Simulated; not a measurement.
## Energy of Bi (space group No. 194) less that of rhombohedral A7 Bi, by level of theory

No measured value is used here. The No. 194 cell is a hypothetical graphite-type structure of bismuth, whose flat honeycomb layers are held by symmetry.

Problem. Put these levels in order of the energy of Bi (space group No. 194) less that of rhombohedral A7 Bi that they give for Bi, smallest first: PBE, PBE-D3(BJ), PBEsol.

Solution. PBE (320 meV/atom), PBEsol (350 meV/atom), PBE-D3(BJ) (375 meV/atom)

Density-functional levels without +SOC have no spin–orbit coupling. Each level is taken at its own relaxed cell. The program's density-functional and Hartree–Fock values are scalar-relativistic unless marked +SOC, with PAW data made under PBE.
